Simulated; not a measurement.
Ideal-gas functions of AlH$_{3}$OSi, SMILES `[O]1[AlH][SiH2]1` at 500 K and 1 bar, from a frequency run at PBE0-D4/def2-TZVP.

Molar mass 74.09 g/mol, point group Cs (symmetry number 1), electronic degeneracy 1, moments of inertia 23.596, 89.413, 107.207 u Å². Harmonic wavenumbers (cm⁻¹, unscaled): 388, 425, 449, 481, 649, 665, 792, 869, 979, 1949, 2194, 2203.

Use S(trans) = R[1.5 ln M + 2.5 ln T − 1.1517]; rotational temperatures θ = 24.2544 K / I; S(rot) = R[ln(√π/σ · √(T³/θAθBθC)) + 1.5]; for each mode x = 1.438777 ν̃/T, S = R[x/(eˣ − 1) − ln(1 − e⁻ˣ)] and H = RT x/(eˣ − 1); 1 cm⁻¹ = 0.0119627 kJ/mol; R = 8.31446 J/(mol·K).

Q: By hand: the entropy, in J/(mol·K).

A: Translation 173.3. Rotation: θ = 1.0279, 0.2713, 0.2262 K, giving 106.2. Vibration, mode by mode: 7.82, 7.14, 6.74, 6.25, 4.23, 4.08, 3.06, 2.57, 2.00, 0.20, 0.11, 0.11, in all 44.3. Electronic 0.0. Sum 323.8 J/(mol·K).

Q: By hand: H − E and G − E in kJ/mol, counted from the electronic energy.

A: Zero-point energy ½ × 12043 × 0.0119627 = 72.0; thermal vibration 14.1; translation, rotation and pV give 4 RT = 16.6. H − E = 102.7 kJ/mol, and G − E = 102.7 − 500 × 323.8/1000 = -59.2 kJ/mol.

Vibration gives 14 % of the entropy.

Wall times of runs on this molecule (6 atoms): PBE0-D4/def2-TZVP relaxation, 12 s; PBE0-D4/def2-TZVP vibrational analysis, 44 s. They ran on 2 threads of Arm Neoverse V1. The hosts were shared, so the times are rough. The program was a development build.
